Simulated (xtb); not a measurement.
xtb input (GFN2-xTB):

```bash
xtb mol.xyz --gfn 2 --sp --chrg 0 --uhf 1
```
mol.xyz:
```
8

O      0.24397327     1.29816191     0.28691816
C      0.00564102     0.12351485     0.02760402
N      1.00713546    -0.77109991    -0.25934767
C     -1.34933143    -0.39570472    -0.01723319
H      0.83263926    -1.75687301    -0.33347649
H     -1.57262671    -1.42566528    -0.26145349
H     -2.15610169     0.28717211     0.19841180
H      1.95649730    -0.45909057    -0.14561854
```

End of the output:

```
         :::::::::::::::::::::::::::::::::::::::::::::::::::::
         ::                     SUMMARY                     ::
         :::::::::::::::::::::::::::::::::::::::::::::::::::::
         :: total energy             -13.226505627144 Eh    ::
         :: gradient norm              0.017765526868 Eh/a0 ::
         :: HOMO-LUMO gap              5.288472570124 eV    ::
         ::.................................................::
         :: SCC energy               -13.376576806045 Eh    ::
         :: -> isotropic ES            0.041225466576 Eh    ::
         :: -> anisotropic ES          0.002715256940 Eh    ::
         :: -> anisotropic XC          0.005160297430 Eh    ::
         :: -> dispersion             -0.003085342660 Eh    ::
         :: repulsion energy           0.150071178901 Eh    ::
         :: add. restraining           0.000000000000 Eh    ::
         :: total charge               0.000000000000 e     ::
         :::::::::::::::::::::::::::::::::::::::::::::::::::::

           -------------------------------------------------
          |                Property Printout                |
           -------------------------------------------------

    * Orbital Energies and Occupations

         #    Occupation            Energy/Eh            Energy/eV
      -------------------------------------------------------------
         1        2.0000           -0.6933627             -18.8674
         2        2.0000           -0.6544878             -17.8095
         3        2.0000           -0.6277048             -17.0807
         4        2.0000           -0.5859435             -15.9443
         5        2.0000           -0.5568489             -15.1526
         6        2.0000           -0.5427708             -14.7695
         7        2.0000           -0.5296747             -14.4132
         8        2.0000           -0.4933047             -13.4235
         9        2.0000           -0.4887287             -13.2990
        10        2.0000           -0.4193369             -11.4107
        11        2.0000           -0.3993750             -10.8675
        12        1.0000           -0.3740893             -10.1795 (HOMO)
Note: The following floating-point exceptions are signalling: IEEE_UNDERFLOW_FLAG IEEE_DENORMAL
normal termination of xtb
        13                         -0.1797415              -4.8910 (LUMO)
        14                          0.0057940               0.1577
        15                          0.1128165               3.0699
        16                          0.1805736               4.9137
        17                          0.2126659               5.7869
        18                          0.2425847               6.6011
        19                          0.3974015              10.8138
        20                          0.6126778              16.6718
      -------------------------------------------------------------
                  HL-Gap            0.1943478 Eh            5.2885 eV
             Fermi-level           -0.3318238 Eh           -9.0294 eV

     #   Z          covCN         q      C6AA      α(0)
     1   8 O        0.859    -0.427    22.227     6.321
     2   6 C        2.744     0.281    22.241     7.722
     3   7 N        2.639    -0.275    27.109     7.733
     4   6 C        2.838    -0.098    30.453     9.044
     5   1 H        0.861     0.176     1.238     1.743
     6   1 H        0.925     0.063     2.162     2.300
     7   1 H        0.926     0.088     1.899     2.155
     8   1 H        0.860     0.192     1.149     1.679

 Mol. C6AA /au·bohr⁶  :        630.984355
 Mol. C8AA /au·bohr⁸  :      13891.878474
 Mol. α(0) /au        :         38.695644

Wiberg/Mayer (AO) data.
largest (>0.10) Wiberg bond orders for each atom

 ---------------------------------------------------------------------------
     #   Z sym  total        # sym  WBO       # sym  WBO       # sym  WBO
 ---------------------------------------------------------------------------
     1   8 O    1.983 --     2 C    1.600     3 N    0.204     4 C    0.151
     2   6 C    3.960 --     1 O    1.600     3 N    1.180     4 C    1.177
     3   7 N    3.348 --     2 C    1.180     5 H    0.951     8 H    0.945
                             1 O    0.204
     4   6 C    3.359 --     2 C    1.177     6 H    0.981     7 H    0.979
                             1 O    0.151
     5   1 H    0.969 --     3 N    0.951
     6   1 H    0.996 --     4 C    0.981
     7   1 H    0.992 --     4 C    0.979
     8   1 H    0.963 --     3 N    0.945
 ---------------------------------------------------------------------------

Topologies differ in total number of bonds
Writing topology from bond orders to xtbtopo.mol

molecular dipole:
                 x           y           z       tot (Debye)
 q only:       -0.028      -1.381      -0.241
   full:       -0.017      -1.699      -0.235       4.359
molecular quadrupole (traceless):
                xx          xy          yy          xz          yz          zz
 q only:        3.703      -1.694      -2.262      -0.404      -0.371      -1.442
  q+dip:        5.098      -1.984      -2.411      -0.317      -0.369      -2.687
   full:        4.460      -2.046      -2.848      -0.225      -0.758      -1.612

           -------------------------------------------------
          | TOTAL ENERGY              -13.226505627144 Eh   |
          | GRADIENT NORM               0.017765526868 Eh/α |
          | HOMO-LUMO GAP               5.288472570124 eV   |
           -------------------------------------------------

------------------------------------------------------------------------
------------------------------------------------------------------------
 total:
 SCF:
```
